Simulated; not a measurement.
The input (input.yaml):

```yaml
crystal:
  periodic: [false, false, false]
  atoms:
    - { symbol: Si, position_ang: [0.0, 0.0, 0.0] }
    - { symbol: "N", position_ang: [1.1383, 0.0, 1.6687] }
    - { symbol: H, position_ang: [0.2613, -0.2713, 2.1987] }
    - { symbol: H, position_ang: [2.0153, 0.2713, 2.1987] }
    - { symbol: H, position_ang: [1.6341, 0.0, 0.2923] }
    - { symbol: H, position_ang: [-0.6877, 1.1914, -0.4862] }
    - { symbol: "N", position_ang: [-0.8572, -1.4851, -0.6061] }
    - { symbol: H, position_ang: [-1.3922, -2.1014, 0.0704] }
    - { symbol: H, position_ang: [-0.8219, -1.7344, -1.6357] }
basis:
  gaussian: { orbitals: "6-31G*" }
hamiltonian:
  xc: pbe
  dispersion: d4
relax:
  f_tol: 0.15
  max_steps: 25
  restrain:
    - { distance: [1, 4], at: 1.06, k: 30.0 }
    - { distance: [0, 1], at: 3.02, k: 30.0 }
    - { distance: [0, 4], at: 2.66, k: 30.0 }
```

Command:

```bash
$ dft run input.yaml --threads 1 --pin off --max-ram 2048MiB --backend cpu --events-out ev --progress --plain --runs-dir out
```

Hardware: 1 thread of Intel(R) Xeon(R) Platinum 8488C (Sapphire Rapids), on a shared host.

Q: Roughly how long does this run take, and how much memory?

A: 20 s, with a peak of 0.14 GiB, for 16 ionic steps.
